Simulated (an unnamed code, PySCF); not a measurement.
Wanted: the gas-phase enthalpy of formation of COC(F)(F)C(F)(F)C(F)(F)F [1,1,1,2,2,3,3-heptafluoro-3-methoxypropane] at 298 K. Reaction (SMILES): COC(F)(F)C(F)(F)C(F)(F)F [1,1,1,2,2,3,3-heptafluoro-3-methoxypropane] + 9 C (CH4) + O (H2O) → 2 CC (C2H6) [ethane] + 7 CF (CH3F) + 2 CO (CH4O) [methanol]; bond separation energy.

Structures are relaxed separately at B3LYP-D3(BJ)/def2-TZVP in the unnamed code, one conformer each, not searched for the lowest. Cores are frozen in the correlated levels unless marked. Open shells are spin-unrestricted. No spin-orbit coupling. No relativistic terms. CBS marks a two-point X^-3 extrapolation of the correlation energy; Hartree-Fock from the larger set. The bracket is a focal-point correction in the basis named. Thermal terms are rigid-rotor harmonic-oscillator values from B3LYP-D3(BJ) frequencies (unnamed code or PySCF) at 298.15 K and 1 atm. 1 Eh = 627.5095 kcal/mol. PBE is always shown; the other two functionals were drawn at random. The atomisation route leaves out scalar relativity and anharmonic zero-point terms, the atoms' spin-orbit terms, and in the frozen-core level the core correlation. Atomic data: G2/97 table in ASE.

Tabulated enthalpies of formation of the partners: C (CH4) -17.8 kcal/mol, ATcT 1.112; CC (C2H6) -20.0 kcal/mol, ATcT 1.112; CF (CH3F) -56.5 kcal/mol, ATcT 1.112; CO (CH4O) -48.0 kcal/mol, ATcT 1.112; O (H2O) -57.8 kcal/mol, ATcT 1.112.

| level | computed ΔH of the reaction (kcal/mol) | ΔHf by atomisation and measured atoms (kcal/mol) |
|---|---|---|
| PBE/def2-TZVPD (unnamed code) | 90.0 | -474.5 |
| r2SCAN-D4/def2-TZVPD (unnamed code + dftd4) | 106.4 | -425.7 |
| PBE0-D4/def2-TZVPD (unnamed code + dftd4) | 94.3 | -421.8 |
| RI-MP2/CBS(cc-pVTZ,cc-pVQZ)+[CCSD(T)-MP2]/cc-pVTZ (unnamed code) | 96.1 | -412.6 |

Derive ΔHf from the reaction at each level, and compare how far the levels part by the two routes.


The partners sum to -313.5 kcal/mol (products minus other reactants), so ΔHf = (-313.5 - ΔH):
- PBE/def2-TZVPD: -403.5
- r2SCAN-D4/def2-TZVPD: -419.9
- PBE0-D4/def2-TZVPD: -407.8
- RI-MP2/CBS(cc-pVTZ,cc-pVQZ)+[CCSD(T)-MP2]/cc-pVTZ: -409.6
All levels span 16.4 kcal/mol by the reaction and 61.9 by atomisation; without PBE they span 12.1 and 13.1. The target has no sound value in the tables used.
